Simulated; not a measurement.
## How the Voigt–Reuss–Hill shear modulus of rhombohedral A7 As moves with the method

No measured shear modulus is used here.

| level (code) | value (GPa) | cell (Å³/atom) |
|---|---|---|
| PBE | 22.7 | 22.79 |
| PBE-D3(BJ) | [?] | 20.90 |
| r²SCAN | 31.3 | 21.52 |

### Question
Fill in the missing entries.

### Answer

- PBE-D3(BJ), value (GPa): 39.1

PBE: the cell comes from a level without a dispersion term, which matters for the spacing of layers, chains or molecules. PBE-D3(BJ): the dispersion coefficients are held fixed in the derivatives. Values are at the level's own equilibrium cell; r²SCAN at the measured cell. Cutoffs differ between the levels. The program's density-functional and Hartree–Fock values are scalar-relativistic unless marked +SOC, with PAW data made under PBE.
